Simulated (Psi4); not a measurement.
**SiHCl2 (SMILES Cl[SiH]Cl): USCAN/6-311+G(d,p) (sweep point 4)**

What is the vertical ionisation energy of SiHCl2 at USCAN/6-311+G** (sweep point 4)? The job is set up through a Python script.

The calculation is run with Psi4 1.11.

4 further runs of the same task are left out: 4 set aside as unsound or not needed.

**1. Starting point**

The species is SiHCl2 (4 atoms), meant as a doublet with charge 0. SMILES: `Cl[SiH]Cl`. Geometry: relaxed at PBE0-D4/def2-TZVP.

Bond lengths: Cl1–Si2 2.047 Å, Si2–Cl3 2.047 Å, Si2–H4 1.488 Å. Angles: Cl1–Si2–Cl3 110.2°, Cl1–Si2–H4 108.0°, Cl3–Si2–H4 108.0°.

**2. A single-point energy at USCAN/6-311+G(d,p) (sweep point 4)**

job.py reads:

```python
import psi4

psi4.set_memory('1600 MB')
psi4.set_num_threads(1)
psi4.core.set_output_file('output.dat', False)

mol = psi4.geometry("""
0 2
Cl    -3.11162304     0.33599330     1.68072242
Si     0.35451262    -0.78272456     0.37794522
Cl     0.47413228    -0.53157996    -3.48030860
H      2.28316710     0.97831121     1.42182994
units au
symmetry c1
""")

psi4.set_options({
    'reference': 'uks',
    'puream': True,
    'scf_type': 'pk',
    'dft_radial_points': 99,
    'dft_spherical_points': 590,
    'd_convergence': 1e-05,
    'e_convergence': 1e-05,
    'maxiter': 150,
})

e = psi4.energy("scan/6-311+G**")
print(f'total energy {e:.8f} hartree = {e * 27.211386:.5f} eV')
```

On the command line:

```console
$ python job.py
```

output.dat:

```text
[...]
  Running in c1 symmetry.
[...]
  Nuclear repulsion =  179.837223329013995
[...]
  Multiplicity = 2
[...]
  Nalpha       = 25
  Nbeta        = 24
[...]
    Number of basis functions: 96
[...]
   @UKS iter   1: -1210.59480714512347   -7.74288e-02   4.47544e-03 DIIS/ADIIS
[...]
   @UKS iter   7: -1210.65476837325627   -5.68986e-07   3.22558e-06 DIIS
[...]
   @S^2 Observed:                7.522642312E-01
[...]
    Orbital Energies [Eh]
    ---------------------
    Alpha Occupied:
       1A   -101.263151     2A   -101.263145     3A    -65.918227
       4A     -9.391698     5A     -9.391690     6A     -7.137092
       7A     -7.137085     8A     -7.130839     9A     -7.130832
      10A     -7.130046    11A     -7.130039    12A     -5.284834
      13A     -3.630033    14A     -3.629528    15A     -3.626192
      16A     -0.829152    17A     -0.805455    18A     -0.520709
      19A     -0.405634    20A     -0.399493    21A     -0.360005
      22A     -0.325731    23A     -0.324512    24A     -0.315544
      25A     -0.225335
    Alpha Virtual:
[...]
  @UKS Final Energy: -1210.65476837325627
   => Energetics <=
    Nuclear Repulsion Energy =            179.8372233290139945
    One-Electron Energy =               -2030.6190052683161866
    Two-Electron Energy =                 718.0432025136062748
    DFT Exchange-Correlation Energy =     -77.9161889475604710
    Empirical Dispersion Energy =           0.0000000000000000
    VV10 Nonlocal Energy =                  0.0000000000000000
    Total Energy =                      -1210.6547683732562746
[...]
 Multipole Moments:
 ------------------------------------------------------------------------------------
     Multipole            Electronic (a.u.)      Nuclear  (a.u.)        Total (a.u.)
 ------------------------------------------------------------------------------------
 L = 1.  Multiply by 2.5417464519 to convert [e a0] to [Debye]
 Dipole X            :         -1.6116499            2.0413581            0.4297082
 Dipole Y            :         -0.5694806            0.4416522           -0.1278284
 Dipole Z            :         -1.0238821            1.3440506            0.3201685
 Magnitude           :                                                    0.5509057
[...]
```

The script printed:

```text
total energy -1210.65476837 hartree = -32943.59421 eV
```

It took 14 s on 1 thread of AMD EPYC 9R45 (Zen 5), shared host; peak memory 0.75 GiB.

**3. The singlet cation at the same level**

cl2hsi.py reads:

```python
import psi4

psi4.set_memory(1600000000)
psi4.set_num_threads(1)
psi4.core.set_output_file('run.log', False)

molecule = psi4.geometry("""
1 1
Cl    -3.11162304     0.33599330     1.68072242
Si     0.35451262    -0.78272456     0.37794522
Cl     0.47413228    -0.53157996    -3.48030860
H      2.28316710     0.97831121     1.42182994
units au
symmetry c1
""")

psi4.set_options({
    'puream': True,
    'scf_type': 'pk',
    'dft_radial_points': 99,
    'dft_spherical_points': 590,
    'd_convergence': 1e-05,
    'e_convergence': 1e-05,
})

e_tot, wfn = psi4.energy('scan/6-311+G**', return_wfn=True)
print(f'total energy {e_tot:.8f} hartree = {e_tot * 27.211386:.5f} eV')
```

On the command line:

```console
$ python cl2hsi.py
```

run.log:

```text
[...]
  Running in c1 symmetry.
[...]
  Nuclear repulsion =  179.837223329013995
[...]
  Multiplicity = 1
[...]
  Nalpha       = 24
  Nbeta        = 24
[...]
    Number of basis functions: 96
[...]
   @RKS iter   1: -1210.27735957820209    2.40019e-01   3.75563e-03 DIIS/ADIIS
[...]
   @RKS iter   7: -1210.31779984783270   -2.21684e-06   3.38357e-06 DIIS
[...]
    Orbital Energies [Eh]
    ---------------------
    Doubly Occupied:
       1A   -101.505834     2A   -101.505805     3A    -66.208157
       4A     -9.631574     5A     -9.631547     6A     -7.377906
       7A     -7.377879     8A     -7.371237     9A     -7.371210
      10A     -7.368728    11A     -7.368701    12A     -5.569423
      13A     -3.916454    14A     -3.911713    15A     -3.908729
      16A     -1.059071    17A     -1.033571    18A     -0.753830
      19A     -0.633134    20A     -0.630706    21A     -0.580532
      22A     -0.546199    23A     -0.544333    24A     -0.532794
[...]
  @RKS Final Energy: -1210.31779984783270
   => Energetics <=
    Nuclear Repulsion Energy =            179.8372233290139945
    One-Electron Energy =               -2018.5919868576743283
    Two-Electron Energy =                 706.0020088003072942
    DFT Exchange-Correlation Energy =     -77.5650451194797625
    Empirical Dispersion Energy =           0.0000000000000000
    VV10 Nonlocal Energy =                  0.0000000000000000
    Total Energy =                      -1210.3177998478327027
[...]
 Multipole Moments:
 ------------------------------------------------------------------------------------
     Multipole            Electronic (a.u.)      Nuclear  (a.u.)        Total (a.u.)
 ------------------------------------------------------------------------------------
 L = 1.  Multiply by 2.5417464519 to convert [e a0] to [Debye]
 Dipole X            :         -0.9872899            2.0413581            1.0540682
 Dipole Y            :         -0.9337446            0.4416522           -0.4920924
 Dipole Z            :         -0.5291361            1.3440506            0.8149145
 Magnitude           :                                                    1.4203170
[...]
```

The script printed:

```text
total energy -1210.31779985 hartree = -32934.42483 eV
```

It took 8.7 s on 1 thread of AMD EPYC 9R45 (Zen 5), shared host; peak memory 0.75 GiB.

**4. Results**

Level: USCAN/6-311+G** (sweep point 4).

| quantity | value |
| --- | --- |
| doublet SiHCl2: total energy | -1210.65477 Eh |
| doublet SiHCl2: dipole moment | 1.40 D |
| doublet SiHCl2: HOMO energy (highest over α and β) | -6.13 eV |
| doublet SiHCl2: LUMO energy (lowest over α and β) | -3.78 eV |
| doublet SiHCl2: ⟨S²⟩ | 0.752 |
| singlet cation: total energy | -1210.31780 Eh |
| singlet cation: HOMO energy | -14.50 eV |
| singlet cation: LUMO energy | -11.92 eV |
| singlet cation: HOMO–LUMO gap | 2.58 eV |
| vertical ionisation energy (to the singlet cation) | 9.169 eV |

**Reading.** Removing an electron at fixed nuclei costs 9.17 eV (885 kJ/mol). Only the singlet of the ionised species was computed; a triplet could lie lower.
